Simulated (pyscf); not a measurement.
# Routes from `[F][C]([F])([SiH3])[O][SiH3]` + `[FH]`

Candidate steps break at most two bonds and form at most two. Each was searched with GFN2-xTB (tblite) first. Structures and frequencies: ωB97X-D3(BJ)/def2-SVP in PySCF. Energies: ωB97M-D3(BJ)/def2-TZVP, kJ/mol, from the separated reactants, singlet surface; ΔG‡ with ideal gas, 1 atm, RRHO with modes under 100 cm⁻¹ raised to 100, one conformer, R ln 2 for chiral ones without a mode under 150 cm⁻¹.

```
products                                  type    ΔE‡      ΔE  ΔG‡ 298 K  ΔG‡ 900 K  ν‡ (cm⁻¹)
------------------------  --------------------  -----  ------  ---------  ---------  ---------
HO–C(F)(F)–SiH₃ + F–SiH₃  four-centre exchange   87.6   -51.8      129.8      222.7       670i
F–SiH₃ + F–CH(F)–O–SiH₃   four-centre exchange  175.8  -162.9      215.5      305.3       955i
```

Row 1: On the reactant side the descent ends in a complex (not fully relaxed), 22.4 kJ/mol under the separated species and 113.1 kJ/mol under the saddle at ωB97X-D3(BJ)/def2-TZVP. Row 2: On the reactant side the descent ends in a complex, 27.0 kJ/mol under the separated species and 209.8 kJ/mol under the saddle at ωB97X-D3(BJ)/def2-TZVP. 

Plain bond fissions and candidates not yet searched are not listed, and one of them may be faster. Each barrier is that of the saddle found; lower ones may exist.
